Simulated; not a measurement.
Wurtzite InN, treated with BLYP (plane waves, PAW).

Numerical settings: plane-wave cutoff 520 eV, 24×24×12 k mesh (along the axes of the cell as run), Fermi–Dirac smearing 0.05 eV, scalar-relativistic PAW data made under PBE.

Computed at the level's own relaxed cell.

Elastic tensor (GPa, Voigt notation, ions relaxed):

```
  187.1    77.5    60.6     0.0     0.0     0.0
   77.5   187.1    60.6     0.0     0.0     0.0
   60.6    60.6   196.5     0.0     0.0     0.0
    0.0     0.0     0.0    47.8     0.0     0.0
    0.0     0.0     0.0     0.0    47.8     0.0
    0.0     0.0     0.0     0.0     0.0    54.8
```

Task: Work out the Voigt, Reuss and Hill averages of the bulk and shear moduli, Young's modulus and Poisson's ratio from the printed constants.

Result: K_V = [C11 + C22 + C33 + 2(C12 + C13 + C23)]/9 = [570.7 + 2 × 198.7]/9 = 107.6 GPa. G_V = [570.7 − 198.7 + 3 × 150.4]/15 = 54.9 GPa. From the compliances S = C⁻¹, K_R = 107.5 and G_R = 53.9 GPa. Hill means: K = 107.5, G = 54.4 GPa. E = 9KG/(3K + G) = 140 GPa, ν = (3K − 2G)/(6K + 2G) = 0.28, K/G = 1.98.

Note: the solid has no gap at this level, which affects its response.

The computed numbers hold no vibrational or temperature effects.
